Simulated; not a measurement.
in.yaml

```yaml
crystal:
  periodic: [false, false, false]
  atoms:
    - {symbol: P, position_ang: [0.000000, 0.000000, 4.392250]}
    - {symbol: Be, position_ang: [0.000000, 0.000000, -0.570151]}
    - {symbol: H, position_ang: [0.000000, 0.000000, -3.822099]}
basis:
  gaussian: {orbitals: 6-31G, point_charges: [{charge: 1.00, position_ang: [3.828, -0.861, -0.965]}]}
correlation: {method: fic_mrcisd_q, electrons: all, active_space: {window: {electrons: 12, orbitals: 6}}}
```

```sh
$ dft run in.yaml --threads 1 --pin off --events-out ev --progress --plain --max-ram 2393MiB
```

Output:

```
298 factors; integrals over basis functions are off by at most 3.1e-4 eV
mean field evaluation 1: about -9668.2664 eV, gradient 1.7e1 eV
mean field evaluation 2: about -9668.2669 eV, gradient 1.7e1 eV
mean field evaluation 4: about -9663.7234 eV, gradient 1.9e1 eV
mean field evaluation 8: about -9669.2611 eV, gradient 1.3e1 eV
mean field evaluation 16: about -9673.1385 eV, gradient 3.2e-3 eV
mean field evaluation 32: about -9673.1385 eV, gradient 6.9e-3 eV
mean field evaluation 64: about -9673.1384 eV, gradient 1.9e-2 eV
mean field evaluation 96: about -9673.0731 eV, gradient 5.2e-1 eV
mean field evaluation 128: about -9673.1389 eV, gradient 3.0e-2 eV
mean field -9673.13851556 eV, -355.4812837582 hartree, gradient 4.5e-6 eV, S^2 0.000000; 13 other end points of the search recorded, 0 dependent functions left out; unrestricted orbitals would lower it
reference -9673.13851556 eV, -355.4812837582 hartree; 10, 10 occupied and 14, 14 virtual orbitals, 298 factors
state -9673.13851556 eV, -355.4812837582 hartree
contracted CI cycle   1: correlation 0.00000000 eV, 0.0000000000 hartree, residual 1.07e1 eV
...
contracted CI cycle 291: correlation -5.83324435 eV, -0.2143677759 hartree, residual 1.47e-1 eV
contracted CI cycle 292: correlation 5.70979421 eV, 0.2098310671 hartree, residual 1.19e1 eV
contracted CI cycle 293: correlation -5.83324435 eV, -0.2143677759 hartree, residual 1.47e-1 eV
contracted CI cycle 294: correlation 5.70979421 eV, 0.2098310671 hartree, residual 1.19e1 eV
contracted CI cycle 295: correlation -5.83324435 eV, -0.2143677759 hartree, residual 1.47e-1 eV
contracted CI cycle 296: correlation 5.70979421 eV, 0.2098310671 hartree, residual 1.19e1 eV
contracted CI cycle 297: correlation -5.83324435 eV, -0.2143677759 hartree, residual 1.47e-1 eV
contracted CI cycle 298: correlation 5.70979421 eV, 0.2098310671 hartree, residual 1.19e1 eV
contracted CI cycle 299: correlation -5.83324435 eV, -0.2143677759 hartree, residual 1.47e-1 eV
contracted CI cycle 300: correlation 5.70979421 eV, 0.2098310671 hartree, residual 1.19e1 eV
state -9673.13851556 eV, -355.4812837582 hartree; corrected -9661.33791273 eV, -355.0476196028 hartree
WARN: 6 active orbitals are nearly empty or full. The corrections depend on them more than the energy does, and are more stable in an active space without them
WARN: the results are in doubt because the state at -9673.13851556 eV, -355.4812837582 hartree has the weight 0.48 in contracted CI; more orbitals belong in the active space
WARN: the results are in doubt because the states' residual is 1.2e1 eV, above 2.2e-3 eV
Total energy: -9661.33791273 eV, -355.0476196028 hartree
In doubt: the state at -9673.13851556 eV, -355.4812837582 hartree has the weight 0.48 in contracted CI; more orbitals belong in the active space
In doubt: the states' residual is 1.2e1 eV, above 2.2e-3 eV
```

The run gave no result to rely on (not converged).

Ran on 1 thread of Arm Neoverse V1, shared host: 8 s wall, 0.16 GiB peak host memory.
